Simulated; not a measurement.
Job for the program: R-MP2/cc-pVTZ on O3 (SMILES O=[O+][O-]).

Input:
```yaml
crystal:
  periodic: [false, false, false]
  atoms:
    - {symbol: O, position_ang: [-1.08639057, -0.25170622, -0.00000000]}
    - {symbol: O, position_ang: [-0.01115918, 0.44915249, 0.00000000]}
    - {symbol: O, position_ang: [1.09754975, -0.19744627, -0.00000000]}
basis:
  gaussian:
    orbitals: cc-pVTZ
magnetization: {spin_polarized: false}
correlation: {method: mp2, electrons: outside_noble_gas}
accuracy: high
phonons: {}
scf: {lower_state_search: off}
```

Problem. What total energy does the run end on?

Solution. -225.1190 hartree.

Problem. How many basis functions does it have, and what does it roughly cost on one machine?

Solution. 90 functions; around 50 core-seconds (rough).
